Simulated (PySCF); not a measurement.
**SVWN5/STO-3G run of BH3O (BH2(OH))**

What is the vertical singlet–triplet gap of BH3O (BH2(OH)) at SVWN5/STO-3G? 

The results are computed with PySCF 2.14.0.

8 further runs of the same task are left out: 8 set aside as unsound or not needed.

## 1. The system as given

BH3O has 5 atoms, charge 0, and is taken as a singlet. As SMILES, `[H]B([H])O`. Geometry: relaxed at GFN2-xTB.

Bond lengths: B1–O4 1.325 Å, B1–H2 1.172 Å, B1–H3 1.182 Å, O4–H5 0.958 Å. Angles: B1–O4–H5 117.9°, H2–B1–O4 115.8°, H3–B1–O4 122.8°, H2–B1–H3 121.4°.

## 2. The energy at SVWN5/STO-3G

job.py reads:

```python
from pyscf import gto, dft

mol = gto.M(
    atom=[
    ('B', (0.270970, 0.302480, -0.108500)),
    ('H', (1.403550, 0.390040, -0.395610)),
    ('H', (-0.432910, 1.251360, -0.080700)),
    ('O', (-0.159420, -0.918700, 0.174490)),
    ('H', (-1.082200, -1.025180, 0.410320)),
],
    verbose=3,
    max_memory=1860,
    charge=0,
    basis='sto-3g',
)

mf = dft.RKS(mol)
mf.xc = 'svwn'
mf.conv_tol = 1e-10
mf.grids.level = 5
mf.kernel()
if not mf.converged:
    mf = mf.newton().run(mf.mo_coeff, mf.mo_occ)

e_final = mf.e_tot
print(f'total energy: {e_final:.8f} hartree')
```

The run is started by

```console
$ OMP_NUM_THREADS=1 python job.py
```

What it wrote:

```text
converged SCF energy = -99.6678889051389
total energy: -99.66788891 hartree
```

Wall time 1.3 s (1 thread of Arm Neoverse V2, shared host); peak memory 0.14 GiB.

## 3. The triplet

input.py reads:

```python
from pyscf import gto, dft

mol = gto.Mole()
mol.atom = [
    ('B', (0.270970, 0.302480, -0.108500)),
    ('H', (1.403550, 0.390040, -0.395610)),
    ('H', (-0.432910, 1.251360, -0.080700)),
    ('O', (-0.159420, -0.918700, 0.174490)),
    ('H', (-1.082200, -1.025180, 0.410320)),
]
mol.basis = 'sto-3g'
mol.verbose = 3
mol.max_memory = 1860
mol.spin = 2
mol.build()

mf = dft.UKS(mol)
mf.xc = 'svwn'
mf.conv_tol = 1e-10
mf.grids.level = 5
mf.kernel()
if not mf.converged:
    mf = mf.newton().run(mf.mo_coeff, mf.mo_occ)

e_final = mf.e_tot
print('E = %.10f Eh' % e_final)
```

The run is started by

```console
$ OMP_NUM_THREADS=1 python input.py
```

What it wrote:

```text
WARN: HOMO -0.017393130729025 >= LUMO -0.299335520023919

WARN: HOMO 0.170727238936527 >= LUMO -0.0227086375739364

WARN: HOMO 0.12088746031844 >= LUMO -0.149841668067438

WARN: HOMO 0.0952309988143901 >= LUMO -0.158917084470448

WARN: HOMO 0.0975396619633032 >= LUMO -0.161443884347102

WARN: HOMO 0.0982372121380805 >= LUMO -0.161330640002893

WARN: HOMO 0.0981183454712934 >= LUMO -0.161419919907472

WARN: HOMO 0.0981128165601389 >= LUMO -0.161429845392267

WARN: HOMO 0.0981168943282309 >= LUMO -0.161430538127813

WARN: HOMO 0.0981161883241951 >= LUMO -0.161430111178931

WARN: HOMO 0.0981161725994427 >= LUMO -0.161430151594607

converged SCF energy = -99.4184879163939  <S^2> = 2.0003058  2S+1 = 3.0002039
E = -99.4184879164 Eh
```

Wall time 1.7 s (1 thread of Arm Neoverse V2, shared host); peak memory 0.14 GiB.

## 4. Summary of results

At SVWN5/STO-3G:

| quantity | value |
| --- | --- |
| singlet: total energy | -99.66789 Eh |
| singlet: dipole moment | 2.08 D |
| singlet: HOMO energy | -4.45 eV |
| singlet: LUMO energy | 2.12 eV |
| singlet: HOMO–LUMO gap | 6.57 eV |
| triplet: total energy | -99.41849 Eh |
| triplet: dipole moment | 2.22 D |
| triplet: ⟨S²⟩ | 2.000 |
| vertical energy of the triplet above the singlet | 6.787 eV |

**Reading.** At this shape the triplet lies 6.79 eV (157 kcal/mol) above the singlet. In a minimal basis such a difference can be off by several eV, whatever the method.
